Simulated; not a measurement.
Program: an electronic-structure code.

Input file:

```yaml
crystal:
  periodic: [false, false, false]
  atoms:
    - { symbol: B, position_ang: [-0.001427, -0.249355, -0.159465] }
    - { symbol: H, position_ang: [-0.005103, -0.883962, 0.873098] }
    - { symbol: "N", position_ang: [1.246285, 0.068482, -0.745041] }
    - { symbol: H, position_ang: [2.120422, -0.21753, -0.326941] }
    - { symbol: H, position_ang: [1.362454, 0.592661, -1.603839] }
    - { symbol: "N", position_ang: [-1.245131, 0.133291, -0.713978] }
    - { symbol: H, position_ang: [-2.122255, -0.107262, -0.274073] }
    - { symbol: H, position_ang: [-1.355243, 0.663676, -1.569761] }
magnetization:
  spin_polarized: true
  initial_magnetization: 1
basis:
  gaussian: { orbitals: def2-SVP }
hamiltonian:
  xc: b3lyp
md:
  timestep: 0.5
  n_steps: 25
  ensemble: nve
  temperature: 3000.0
  initial_velocities: maxwell_boltzmann
  seed: 383153
  masses: [{ species: H, mass: 3.016 }]
```

Launched with:

```bash
$ dft run input.yaml --threads 1 --pin off --max-ram 2048MiB --backend cpu --events-out ev --progress --plain --runs-dir out
```

Q: What happens when this is run?

A: The program refused the input.

```
Error: a molecule whose nuclei and cores have a total charge of 24 cannot have a net charge of 0 together with 1 unpaired electrons
```

The B3LYP/def2-SVP dynamics run behind this (8 atoms in its input) lasted 0.02 s of wall time on one thread of Arm Neoverse V2. The host was shared, so the time is rough. The program was a development build.
